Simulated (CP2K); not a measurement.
**C4H5S− (SMILES [C-]#CCSC): RM1**

Aim: the energy change on altering one bond length of C4H5S− at RM1, from 2 runs. 

The calculation is run with CP2K 2026.2.

1 further run of the same task is left out (set aside as unsound or not needed).

## (1) The structure to begin with

C4H5S− has 10 atoms, charge -1, and is taken as a singlet. As SMILES, `[C-]#CCSC`. Geometry: relaxed at GFN2-xTB. This is one conformer, not always the lowest.

Bond lengths: C1–C2 1.238 Å, C2–C3 1.430 Å, C3–S4 1.972 Å, S4–C5 1.800 Å, C3–H6 1.098 Å, C3–H7 1.097 Å, C5–H8 1.107 Å, C5–H9 1.088 Å, C5–H10 1.089 Å. Some angles: C1–C2–C3 178.2°, C2–C3–S4 113.7°, C3–S4–C5 98.7°, C2–C3–H6 114.6°, C2–C3–H7 114.8°, S4–C3–H6 101.4°, S4–C3–H7 101.2°, S4–C5–H8 105.3°, S4–C5–H9 109.7°, S4–C5–H10 110.0°.

## (2) The energy at RM1

job.inp reads:

```
&GLOBAL
   PROJECT_NAME job
   RUN_TYPE ENERGY
   PRINT_LEVEL MEDIUM
&END GLOBAL
&FORCE_EVAL
   METHOD Quickstep
   &DFT
      CHARGE -1
      MULTIPLICITY 1
      # Quickstep
      &QS
         METHOD RM1
         EPS_DEFAULT 1.0E-10
         &SE
            &COULOMB
               CUTOFF [angstrom] 50
               RC_RANGE [angstrom] 0
            &END COULOMB
            &EXCHANGE
               CUTOFF [angstrom] 50
               RC_RANGE [angstrom] 0
            &END EXCHANGE
         &END SE
      &END QS
      # isolated system
      &POISSON
         PERIODIC NONE
         POISSON_SOLVER ANALYTIC
      &END POISSON
      &SCF
         SCF_GUESS ATOMIC
         EPS_SCF 1.0E-07
         MAX_SCF 50
         &OT ON
            MINIMIZER DIIS
            PRECONDITIONER FULL_ALL
         &END OT
         &OUTER_SCF
            EPS_SCF 1.0E-07
            MAX_SCF 10
         &END OUTER_SCF
      &END SCF
      &PRINT
         &MOMENTS
            PERIODIC F
            REFERENCE COM
            MAX_MOMENT 1
         &END MOMENTS
         &MO_CUBES
            NLUMO 1
            NHOMO -1
            WRITE_CUBE F
         &END MO_CUBES
         &HIRSHFELD OFF
         &END HIRSHFELD
      &END PRINT
   &END DFT
   # structure
   &SUBSYS
      &CELL
         ABC [angstrom] 16.2 15.8 15.5
         PERIODIC NONE
      &END CELL
      &COORD
         C      0.200780    -2.357720     0.507280
         C      0.598730    -1.359540    -0.107190
         C      1.093970    -0.229700    -0.830090
         S      0.040510     1.414170    -0.552720
         C     -1.111640     0.793610     0.682860
         H      2.096060     0.101550    -0.529080
         H      1.051190    -0.327410    -1.921840
         H     -0.873140    -0.282580     0.789760
         H     -2.133600     0.931020     0.334510
         H     -0.962850     1.316590     1.626500
      &END COORD
      &TOPOLOGY
         &CENTER_COORDINATES
         &END CENTER_COORDINATES
      &END TOPOLOGY
   &END SUBSYS
&END FORCE_EVAL
```

Started as:

```console
OMP_NUM_THREADS=1 cp2k.psmp job.inp > job.out
```

Standard output:

```text
CP2K| version string:                                       CP2K version 2026.2
[...]
 GLOBAL| Method name                                                        CP2K
[...]
 GLOBAL| Run type                                                         ENERGY
[...]
                             - Atoms:                                         10
[...]
                             - Spherical basis functions:                     25
[...]
 Number of electrons:                                                         28
[...]
     1 OT DIIS     0.15E+00    0.0     0.36065742       -22.2752000977 -2.23E+01
[...]
    12 OT DIIS     0.15E+00    0.0     0.00000006       -27.8401563650 -8.53E-13
  *** SCF run converged in    12 steps ***
  Core-core repulsion energy [eV]:                           1787.28214954388000
  Core Hamiltonian energy [eV]:                             -1209.07877342390543
  Two-electron integral energy [eV]:                        -2671.54511518789923
  Electronic energy [eV]:                                   -2544.85133101785505
  Total energy [eV]:                                         -757.56918147397516
  Atomic reference energy [eV]:                               760.47702360407834
  Heat of formation [kcal/mol]:                                67.05643784172378
[...]
 SE_DIPOLE| Moment [Debye]          0.35262637      -4.95282201       1.01736344
 SE_DIPOLE| Derivative [a.u.]       0.00000000       0.00000000       0.00000000
 *** WARNING in qs_scf_post_se.F:140 :: Printing of MO cube files not ***
 *** implemented for Semi-Empirical method.                           ***
 ENERGY| Total FORCE_EVAL ( QS ) energy [hartree]            -27.840156364978363
[...]
```

It took 1.1 s on 1 thread of Arm Neoverse N1, shared host; peak memory 0.14 GiB.

## (3) The distorted shape at the same level

gas.inp reads:

```
&GLOBAL
 PROJECT gas
 RUN_TYPE ENERGY
 PRINT_LEVEL MEDIUM
&END GLOBAL

&FORCE_EVAL
 METHOD QUICKSTEP
 &DFT
  CHARGE -1
  MULTIPLICITY 1
  &QS
   METHOD RM1
   EPS_DEFAULT 1.0E-10
   &SE
    &COULOMB
     CUTOFF [angstrom] 50
     RC_RANGE [angstrom] 0
    &END COULOMB
    &EXCHANGE
     CUTOFF [angstrom] 50
     RC_RANGE [angstrom] 0
    &END EXCHANGE
   &END SE
  &END QS
  &POISSON
   PERIODIC NONE
   POISSON_SOLVER ANALYTIC
  &END POISSON
  ! SCF settings
  &SCF
   SCF_GUESS ATOMIC
   EPS_SCF 1.0E-07
   MAX_SCF 50
   &OT ON
    MINIMIZER DIIS
    PRECONDITIONER FULL_ALL
   &END OT
   &OUTER_SCF
    EPS_SCF 1.0E-07
    MAX_SCF 10
   &END OUTER_SCF
  &END SCF
  ! extra output
  &PRINT
   &MOMENTS
    PERIODIC F
    REFERENCE COM
    MAX_MOMENT 1
   &END MOMENTS
   &MO_CUBES
    NLUMO 1
    NHOMO -1
    WRITE_CUBE F
   &END MO_CUBES
   &HIRSHFELD OFF
   &END HIRSHFELD
  &END PRINT
 &END DFT
 &SUBSYS
  ! box in angstrom
  &CELL
   ABC [angstrom] 16.2 15.8 15.4
   PERIODIC NONE
  &END CELL
  &COORD
   C      0.196504    -2.367487     0.398151
   C      0.594454    -1.369307    -0.216319
   C      1.089694    -0.239467    -0.939219
   S      0.036234     1.404403    -0.661849
   C     -1.115916     0.783843     0.573731
   H      2.091784     0.091783    -0.638209
   H      1.051190    -0.327410    -1.921840
   H     -0.877416    -0.292347     0.680631
   H     -2.137876     0.921253     0.225381
   H     -0.967126     1.306823     1.517371
  &END COORD
  &TOPOLOGY
   &CENTER_COORDINATES
   &END CENTER_COORDINATES
  &END TOPOLOGY
 &END SUBSYS
&END FORCE_EVAL
```

Started as:

```console
OMP_NUM_THREADS=1 cp2k.psmp gas.inp > gas.out
```

Standard output:

```text
CP2K| version string:                                       CP2K version 2026.2
[...]
 GLOBAL| Method name                                                        CP2K
[...]
 GLOBAL| Run type                                                         ENERGY
[...]
                             - Atoms:                                         10
[...]
                             - Spherical basis functions:                     25
[...]
 Number of electrons:                                                         28
[...]
     1 OT DIIS     0.15E+00    0.0     0.36192236       -22.2160976123 -2.22E+01
[...]
    12 OT DIIS     0.15E+00    0.0     0.00000006       -27.8314220361 -7.46E-13
  *** SCF run converged in    12 steps ***
  Core-core repulsion energy [eV]:                           1793.42443123205021
  Core Hamiltonian energy [eV]:                             -1210.01606152552813
  Two-electron integral energy [eV]:                        -2681.47975600927475
  Electronic energy [eV]:                                   -2550.75593953016551
  Total energy [eV]:                                         -757.33150829811530
  Atomic reference energy [eV]:                               760.47702360407834
  Heat of formation [kcal/mol]:                                72.53731191625036
[...]
 SE_DIPOLE| Moment [Debye]          0.35488302      -4.94469519       1.04324352
 SE_DIPOLE| Derivative [a.u.]       0.00000000       0.00000000       0.00000000
 *** WARNING in qs_scf_post_se.F:140 :: Printing of MO cube files not ***
 *** implemented for Semi-Empirical method.                           ***
 ENERGY| Total FORCE_EVAL ( QS ) energy [hartree]            -27.831422036099212
[...]
```

Wall time 1.1 s (1 thread of Arm Neoverse N1, shared host); peak memory 0.14 GiB.

## (4) Outcome

At RM1:

| quantity | value |
| --- | --- |
| first shape: total energy | -27.84016 Eh |
| first shape: heat of formation | 67.1 kcal/mol |
| distorted shape: total energy | -27.83142 Eh |
| distorted shape: heat of formation | 72.5 kcal/mol |
| energy change with the C3–H7 bond shortened from 1.097 to 0.987 Å | 0.238 eV |

What this shows: With the C3–H7 bond shortened from 1.097 to 0.987 Å the energy rises by 0.24 eV (5.5 kcal/mol). The first shape isn't relaxed at this level, so the change isn't measured from a minimum.
